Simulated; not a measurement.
Basis-set extrapolation for C$_{4}$H$_{9}$O+ (`C/C=[O+]/CC`) (PBE0-D4/def2-TZVP geometry, frozen core). Multiplicity 1, RHF reference.

```csv
,def2-TZVPP,def2-QZVPP
HF,-231.408987,-231.420046
MP2 correlation,-0.894514,-0.954668
CCSD(T) correlation,-0.979840,not run
```

Energies in hartree. Use E(X) = E(∞) + A·exp(−7.88·√X) for Hartree–Fock and E(X) = E(∞) + B·X^(−2.97) for correlation, with X = 3 and 4, and add CCSD(T) minus MP2 of the smaller set to the MP2 limit.

Problem. What is the CCSD(T) energy at the basis-set limit?

Solution. HF limit: -231.420046 + (-0.011059) × 0.13774 = -231.42157. MP2 limit: -0.954668 + (-0.060154) × 0.74074 = -0.99923. Higher-order term: -0.979840 − (-0.894514) = -0.08533. Total: -232.50613 hartree, 308.0 kJ/mol below CCSD(T)/def2-TZVPP.

Wall-clock times of runs on this molecule (14 atoms): PBE0-D4/def2-TZVPP single point, 1.5 s; PBE0-D4/def2-TZVP vibrational analysis, 1.7 min. They ran on 4 threads (processor not recorded). The program was a development build.
